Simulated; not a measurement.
Breaking the P1–P2 bond in P2 (multiplicity 1 held). Energies count from the point at 1.889 Å.


Unrestricted levels (U-) break spin symmetry where that is lower. Active spaces are followed from rest. Levels need not reach the same state.

Correlated levels freeze the cores.

Run with an electronic-structure code (Gaussian basis) for Hartree–Fock, density functionals and correlated methods.

Problem. What energy at R = 7.558 Å does U-r2SCAN/cc-pV(T+d)Z give?

Solution. 112.9 kcal/mol

Problem. Estimate the energy at R = 7.558 Å that FIC-MRCISD+Q on CASSCF(10,8)/cc-pV(T+d)Z returns for this input.

Solution. 105.0 kcal/mol

Problem. What energy at R = 7.558 Å does CASSCF(10,8)/cc-pV(T+d)Z give?

Solution. 95.6 kcal/mol

Doubts at one or more of the structures used: a spin-contaminated determinant (U-r2SCAN/cc-pV(T+d)Z).

The program is a first-principles code.
